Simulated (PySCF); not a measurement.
Input file for PySCF: R-BP86/6-31G* on ClF, a point of a bond scan (R = 1.805 Å).

```python
from pyscf import gto, scf, dft, mp
from pyscf.data.elements import chemcore

mol = gto.M(
    atom='''
    Cl   -0.00000000   -0.00000000   -0.56801217
    F     0.00000000    0.00000000    1.23700430
    ''',
    basis='6-31g*',
    cart=True,
    charge=0, spin=0, verbose=3, max_memory=1800)
mf = dft.RKS(mol, xc='b88,p86')
mf.conv_tol = 1e-8
mf.max_cycle = 100
mf.kernel()
if not mf.converged:
    mf = mf.newton().run(mf.mo_coeff, mf.mo_occ)
```

It printed:

```
converged SCF energy = -559.967990127036
```

The calculation finished and met its thresholds.

Cost: very roughly 1.4 core-seconds.
